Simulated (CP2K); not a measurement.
# BLYP-D4/QZV2P-GTH (core potential, ngrids 4) run of CH3F (fluoromethane), part 2 of 2

CP2K 2026.2. Earlier steps stand in the parts before.

### Step 3. The distorted shape, same level

The input, gas.inp:

```
&GLOBAL
 PROJECT_NAME gas
 RUN_TYPE ENERGY_FORCE
 PRINT_LEVEL MEDIUM
&END
&FORCE_EVAL
 METHOD Quickstep
 &DFT
  BASIS_SET_FILE_NAME GTH_BASIS_SETS
  POTENTIAL_FILE_NAME GTH_POTENTIALS
  &QS
   METHOD GPW
   EPS_DEFAULT 1.0E-10
  &END
  ! plane-wave cutoff in Ry
  &MGRID
   CUTOFF 400
   REL_CUTOFF 40
   NGRIDS 4
  &END
  &POISSON
   PERIODIC NONE
   POISSON_SOLVER MULTIPOLE
  &END
  ! SCF settings
  &SCF
   SCF_GUESS ATOMIC
   EPS_SCF 1.0E-07
   MAX_SCF 150
   ADDED_MOS 10
   &DIAGONALIZATION
    ALGORITHM STANDARD
   &END
   &MIXING
    METHOD BROYDEN_MIXING
    ALPHA 0.3
    NBUFFER 8
   &END
  &END
  &XC
   &XC_FUNCTIONAL BLYP
   &END
   &VDW_POTENTIAL
    POTENTIAL_TYPE PAIR_POTENTIAL
    &PAIR_POTENTIAL
     TYPE DFTD4
     REFERENCE_FUNCTIONAL BLYP
    &END
   &END
  &END
  &LOCALIZE
   METHOD CRAZY
   OPERATOR BERRY
   EPS_LOCALIZATION 1.0E-5
   ! extra output
   &PRINT
    &WANNIER_CENTERS
     IONS+CENTERS T
     FILENAME =centres.xyz
    &END
    &WANNIER_SPREADS
     FILENAME =spreads.txt
    &END
   &END
  &END
  &PRINT
   &MOMENTS
    PERIODIC F
    REFERENCE COM
    MAX_MOMENT 2
   &END
   &MO ON
    ENERGIES T
    OCCUPATION_NUMBERS T
    NDIGITS 6
    &EACH
     QS_SCF 0
    &END
    ADD_LAST NUMERIC
   &END
   &LOWDIN ON
   &END
   &HIRSHFELD OFF
   &END
   &E_DENSITY_CUBE
    STRIDE 2 2 2
   &END
   &ELF_CUBE
    STRIDE 2 2 2
   &END
   &V_HARTREE_CUBE
    STRIDE 2 2 2
   &END
  &END
 &END
 ! atoms, cell and kinds
 &SUBSYS
  &CELL
   ABC 9 8.7 9.7
   PERIODIC NONE
  &END
  &COORD
   C      4.361600     4.246103     4.257006
   F      5.506400     3.502703     4.080606
   H      3.493600     3.586303     4.191206
   H      4.307500     5.009203     3.477206
   H      4.423400     5.197297     6.222794
  &END
  &KIND C
   BASIS_SET QZV2P-GTH-q4
   POTENTIAL GTH-PADE-q4
  &END
  &KIND F
   BASIS_SET QZV2P-GTH-q7
   POTENTIAL GTH-PADE-q7
  &END
  &KIND H
   BASIS_SET QZV2P-GTH-q1
   POTENTIAL GTH-PADE-q1
  &END
 &END
 &PRINT
  &FORCES ON
  &END
 &END
&END
```

On the command line:

```bash
OMP_NUM_THREADS=1 cp2k.psmp gas.inp > gas.out
```

Output:

```text
CP2K| version string:                                       CP2K version 2026.2
 CP2K| Input file name                                                   gas.inp

 GLOBAL| Basis set file name                                      GTH_BASIS_SETS
 GLOBAL| Potential file name                                      GTH_POTENTIALS
 GLOBAL| Coordinate file name                                      __STD_INPUT__
 GLOBAL| Method name                                                        CP2K
 GLOBAL| Project name                                                        gas
 GLOBAL| Run type                                                   ENERGY_FORCE
 GLOBAL| FFT library                                                       FFTW3
 GLOBAL| Diagonalization library                                       ScaLAPACK
 GLOBAL| Global print level                                               MEDIUM
 GLOBAL| Total number of message passing processes                             1
 GLOBAL| Number of threads for this process                                    1
 GLOBAL| CPU model name                          AMD EPYC 9R45 96-Core Processor

 CELL| Volume [angstrom^3]:                                           759.510000
 CELL| Vector a [angstrom]:       9.000     0.000     0.000   |a| =     9.000000
 CELL| Vector b [angstrom]:       0.000     8.700     0.000   |b| =     8.700000
 CELL| Vector c [angstrom]:       0.000     0.000     9.700   |c| =     9.700000
 CELL| Angle (b,c), alpha [degree]:                                    90.000000
 CELL| Angle (a,c), beta  [degree]:                                    90.000000
 CELL| Angle (a,b), gamma [degree]:                                    90.000000
 CELL| Numerically orthorhombic:                                             YES
 CELL| Periodicity                                                          NONE

 GENERATE|  Preliminary Number of Bonds generated:                             0
 GENERATE|  Achieved consistency in connectivity generation.

 PW_GRID| Information for grid number                                          1
 PW_GRID| Cutoff [a.u.]                                                     33.8
 PW_GRID| spherical cutoff:                                                   NO
 PW_GRID|   Bounds   1              0      49                Points:          50
 PW_GRID|   Bounds   2              0      49                Points:          50
 PW_GRID|   Bounds   3              0      49                Points:          50
 PW_GRID| Volume element (a.u.^3)  0.4100E-01     Volume (a.u.^3)      5125.4276
 PW_GRID| Grid span                                                    HALFSPACE

 DFT| Spin restricted Kohn-Sham (RKS) calculation                            RKS
 DFT| Multiplicity                                                             1
 DFT| Number of spin states                                                    1
 DFT| Charge                                                                   0
 DFT| Self-interaction correction (SIC)                                       NO
 DFT| Cutoffs: density                                              1.000000E-10
 DFT|          gradient                                             1.000000E-10
 DFT|          tau                                                  1.000000E-10
 DFT|          cutoff_smoothing_range                               0.000000E+00
 DFT| XC density smoothing                                                  NONE
 DFT| XC derivatives                                                          PW

 FUNCTIONAL| BECKE88:
 FUNCTIONAL| LYP:

 vdW POTENTIAL|                                                   Pair Potential
 vdW POTENTIAL|          DFT-D4(Version 4.0)
 vdW POTENTIAL|          see
 vdW POTENTIAL|          E. Caldeweyher et al, PCCP 22: 8499 (2020)
 vdW POTENTIAL|          E. Caldeweyher et al, JCP 150: 154122 (2019)
 vdW POTENTIAL|          E. Caldeweyher et al, JCP 147: 034112 (2017)

 QS| Method:                                                                 GPW
 QS| Density plane wave grid type                        NON-SPHERICAL FULLSPACE
 QS| Number of grid levels:                                                    4
 QS| Density cutoff [a.u.]:                                                200.0
 QS| Multi grid cutoff [a.u.]: 1) grid level                               200.0
 QS|                           2) grid level                                66.7
 QS|                           3) grid level                                22.2
 QS|                           4) grid level                                 7.4
 QS| Grid level progression factor:                                          3.0
 QS| Relative density cutoff [a.u.]:                                        20.0
 QS| Interaction thresholds: eps_pgf_orb:                                1.0E-05
 QS|                         eps_filter_matrix:                          0.0E+00
 QS|                         eps_core_charge:                            1.0E-12
 QS|                         eps_rho_gspace:                             1.0E-10
 QS|                         eps_rho_rspace:                             1.0E-10
 QS|                         eps_gvg_rspace:                             1.0E-05
 QS|                         eps_ppl:                                    1.0E-02
 QS|                         eps_ppnl:                                   1.0E-07

 ATOMIC KIND INFORMATION

  1. Atomic kind: C                                     Number of atoms:       1

     Orbital Basis Set                                              QZV2P-GTH-q4

[... 135 lines left out ...]
  Step     Update method      Time    Convergence         Total energy    Change
[... 3 lines left out ...]
  Decoupling Energy:                                               0.0000069430
[... 3 lines left out ...]
  Decoupling Energy:                                               0.0000716374
[... 3 lines left out ...]
  Decoupling Energy:                                               0.0001310705
[... 3 lines left out ...]
  Decoupling Energy:                                               0.0001730879
[... 3 lines left out ...]
  Decoupling Energy:                                               0.0001799987
[... 3 lines left out ...]
  Decoupling Energy:                                               0.0001795631
[... 3 lines left out ...]
  Decoupling Energy:                                               0.0001791624
[... 3 lines left out ...]
  Decoupling Energy:                                               0.0001791614
[... 3 lines left out ...]
  Decoupling Energy:                                               0.0001791363
[... 3 lines left out ...]
  Decoupling Energy:                                               0.0001791452
[... 3 lines left out ...]
  Decoupling Energy:                                               0.0001791474
[... 3 lines left out ...]
  Decoupling Energy:                                               0.0001791489
[... 3 lines left out ...]
  Decoupling Energy:                                               0.0001791493
[... 3 lines left out ...]
  Decoupling Energy:                                               0.0001791490
[... 3 lines left out ...]
  Decoupling Energy:                                               0.0001791483
[... 3 lines left out ...]
  Decoupling Energy:                                               0.0001791483
[... 3 lines left out ...]
  Decoupling Energy:                                               0.0001791480
[... 3 lines left out ...]
  Decoupling Energy:                                               0.0001791476
[... 3 lines left out ...]
  Decoupling Energy:                                               0.0001791476
[... 3 lines left out ...]
  Decoupling Energy:                                               0.0001791477
[... 3 lines left out ...]
  Decoupling Energy:                                               0.0001791476
[... 3 lines left out ...]
  Decoupling Energy:                                               0.0001791477
[... 3 lines left out ...]
  Decoupling Energy:                                               0.0001791472
[... 3 lines left out ...]
  Decoupling Energy:                                               0.0001791461
[... 3 lines left out ...]
  Decoupling Energy:                                               0.0001791456
[... 3 lines left out ...]
  Decoupling Energy:                                               0.0001791454
[... 3 lines left out ...]
  Decoupling Energy:                                               0.0001791456
[... 3 lines left out ...]
  Decoupling Energy:                                               0.0001791456
[... 11 lines left out ...]
  Core Hamiltonian energy:                                     23.39832601415485
[... 1 line left out ...]
  Exchange-correlation energy:                                 -7.28375936921607
[... 2 lines left out ...]
  Total energy:                                               -31.65065010539025
[... 13 lines left out ...]
 The electron density is written in Cube    file format to the file:

 gas-ELECTRON_DENSITY-1_0.cube

 !-----------------------------------------------------------------------------!
                     Mulliken Population Analysis

 #  Atom  Element  Kind  Atomic population                           Net charge
       1     C        1          4.134213                             -0.134213
       2     F        2          7.230588                             -0.230588
       3     H        3          0.822383                              0.177617
       4     H        3          0.823146                              0.176854
       5     H        3          0.989669                              0.010331
 # Total charge                             14.000000                 -0.000000

 !-----------------------------------------------------------------------------!

 LOWDIN POPULATION ANALYSIS

 #  Atom  Element  Kind  Atomic population                           Net charge
       1     C        1          3.997255                              0.002745
       2     F        2          7.068317                             -0.068317
       3     H        3          0.985145                              0.014855
       4     H        3          0.985283                              0.014717
       5     H        3          0.963999                              0.036001
 # Total charge                             14.000000                 -0.000000

 ELECTRIC/MAGNETIC MOMENTS
  Reference Point [Bohr]              9.40174544      7.29876652      7.92118269
  Charges
    Electronic=    -14.00000000    Core=    14.00000000    Total=    -0.00000000
  Dipoles are based on the traditional operator.
  Dipole moment [Debye]
    X= -0.1256210E+01 Y=  0.2002116E+00 Z= -0.1029368E+01  Total=      1.6363819
  Quadrupole moment [Debye*Angstrom]
                XX= -0.12520230E+02         XY=  0.49943775E+00         XZ=  0.92008138E+00
                YY= -0.13262167E+02         YZ= -0.10315862E+01         ZZ= -0.13469279E+02

 LOCALIZE| The spread relative to a set of orbitals is computed
 LOCALIZE| Orbitals to be localized: All orbitals
 LOCALIZE| If fractional occupation, fully occupied MOs are those
           within occupation tolerance of       0.00000001
 LOCALIZE| Spread defined by the Berry phase operator
 LOCALIZE| Optimal unitary transformation generated by Crazy angle algorithm
 LOCALIZE| maximum angle:       0.20000000
 LOCALIZE| scaling:       1.00000000
 LOCALIZE| use diag:F

 LOCALIZATION| Spin    1 The first      7 occupied orbitals are localized,
               with energies from    -1.116454 to    -0.242868 [a.u.].

 LOCALIZATION| Computing localization properties for OCCUPIED ORBITALS. Spin:  1
    Spread Functional     sum_in -w_i ln(|z_in|^2)    sum_in w_i(1-|z_in|^2)
                          sum_in w_i(1-|z_in|^2)/n
    Initial Spread (Berry) :                32.6361918155       28.4287233346
                                             4.0612461907
 CRAZY|   Iter            value        gradient   Max. eval       limit
 CRAZY|      1 704.206786145905      0.2219E+03  0.9845E+00  0.2000E+00
 CRAZY|      2 624.406951844414      0.1452E+03  0.7804E+00  0.2000E+00
 CRAZY|      3 603.505417440340      0.2869E+02  0.4899E+00  0.2000E+00
[... 202 lines of this table left out ...]
 CRAZY|    206 600.539000720922      0.9597E-05  0.4061E-06  0.2000E+00
    Localization  for spin   1 converged in    206 iterations
    Spread Functional     sum_in -w_i ln(|z_in|^2)    sum_in w_i(1-|z_in|^2)
                          sum_in w_i(1-|z_in|^2)/n
    Total Spread (Berry) :                  16.3803862295       15.2118305941
                                             2.1731186563

               ----- ELF is computed on the real space grid -----

 ELF is written in Cube    file format to the file:

 gas-ELF_S1-1_0.cube
  Decoupling Energy:                                               0.0001791456

 ENERGY| Total FORCE_EVAL ( QS ) energy [hartree]            -31.650650109181253

 FORCES| Atomic forces [hartree/bohr]
 FORCES|   Atom     x               y               z               |f|
 FORCES|      1  4.44103436E-03  2.82191966E-03  1.03668208E-02   1.16257039E-02
 FORCES|      2 -7.36948893E-03  1.54847413E-02  1.46200626E-02   2.25351461E-02
 FORCES|      3  1.86139161E-03  2.63067852E-03  1.63065134E-02   1.66219020E-02
 FORCES|      4  5.11861105E-03  8.24468213E-03  1.34932351E-02   1.66205402E-02
 FORCES|      5 -2.90260377E-03 -2.26664091E-02 -4.85175530E-02   5.36296947E-02
 FORCES| Sum     1.14894433E-03  6.51561256E-03  6.26907884E-03
 FORCES| Total atomic force                                       9.11452849E-03

 MEMORY| Estimated peak process memory [MiB]                                1246

 -------------------------------------------------------------------------------
 ----                             MULTIGRID INFO                            ----
 -------------------------------------------------------------------------------
 count for grid        1:          35738          cutoff [a.u.]          200.00
 count for grid        2:          20907          cutoff [a.u.]           66.67
 count for grid        3:          10903          cutoff [a.u.]           22.22
 count for grid        4:           3553          cutoff [a.u.]            7.41
 total gridlevel count  :          71101

 -------------------------------------------------------------------------------
 -                                                                             -
 -                                T I M I N G                                  -
 -                                                                             -
 -------------------------------------------------------------------------------
 SUBROUTINE                       CALLS  ASD         SELF TIME        TOTAL TIME
                                MAXIMUM       AVERAGE  MAXIMUM  AVERAGE  MAXIMUM
 CP2K                                 1  1.0    0.055    0.055   43.984   43.984
 qs_forces                            1  2.0    0.000    0.000   43.571   43.571
 qs_energies                          1  3.0    0.000    0.000   43.091   43.091
 scf_env_do_scf                       1  4.0    0.000    0.000   41.918   41.918
 scf_env_do_scf_inner_loop           56  5.0    0.006    0.006   41.917   41.917
 rebuild_ks_matrix                   57  6.9    0.000    0.000   28.144   28.144
 qs_ks_build_kohn_sham_matrix        57  7.9    0.008    0.008   28.143   28.143
 qs_ks_update_qs_env                 56  6.0    0.001    0.001   27.671   27.671
 fft_wrap_pw1pw2                   1045 11.0    0.011    0.011   23.531   23.531
 fft_wrap_pw1pw2_200                691 12.4    0.312    0.312   22.287   22.287
 qs_vxc_create                       57  8.9    0.001    0.001   20.818   20.818
 xc_vxc_pw_create                    57  9.9    0.367    0.367   20.816   20.816
 xc_pw_derive                       342 11.9    0.003    0.003   12.935   12.935
 fft3d_s                           1046 13.0   11.226   11.226   11.246   11.246
 xc_rho_set_and_dset_create          57 10.9    1.252    1.252   10.678   10.678
 -------------------------------------------------------------------------------

 -------------------------------------------------------------------------------
```

It also wrote spreads.txt:

```text
7
1_0
     1      5.67336434      4.94240173
     2      1.73475897      1.66975357
     3      2.26190259      2.15183457
     4      1.56387950      1.50622077
     5      1.44121808      1.39622045
     6      1.43612142      1.38811697
     7      2.26914133      2.15728253
 Total    16.3803862295   15.2118305941
```

It took 45 s on 1 thread of AMD EPYC 9R45 (Zen 5), shared host; peak memory 1.2 GiB.

Atomic charges (e):

| atom | Mulliken | Löwdin |
| --- | --- | --- |
| C1 | -0.134 | +0.003 |
| F2 | -0.231 | -0.068 |
| H3 | +0.178 | +0.015 |
| H4 | +0.177 | +0.015 |
| H5 | +0.010 | +0.036 |

### Step 4. Results

The summary covers parts 1 to 2.

Level: BLYP-D4/QZV2P-GTH (core potential, ngrids 4).

| quantity | value |
| --- | --- |
| first shape: total energy | -31.78897 Eh |
| first shape: dipole moment | 1.82 D |
| first shape: HOMO energy | -8.03 eV |
| first shape: LUMO energy | 0.25 eV |
| first shape: HOMO–LUMO gap | 8.28 eV |
| first shape: dispersion energy | -6.61 kJ/mol |
| distorted shape: total energy | -31.65065 Eh |
| distorted shape: dipole moment | 1.64 D |
| distorted shape: HOMO energy | -6.61 eV |
| distorted shape: LUMO energy | -3.60 eV |
| distorted shape: HOMO–LUMO gap | 3.01 eV |
| distorted shape: dispersion energy | -7.62 kJ/mol |
| energy change with the C1–H5 bond stretched from 1.092 to 2.185 Å | 3.764 eV |

What this shows: One bond (distorted shape) is far stretched, which a spin-restricted single reference describes badly; a broken-symmetry solution may lie lower. With the C1–H5 bond stretched from 1.092 to 2.185 Å the energy rises by 3.76 eV (363 kJ/mol). The first shape isn't relaxed at this level, so the change isn't measured from a minimum. A restricted reference can't describe the breaking bond well at this length.
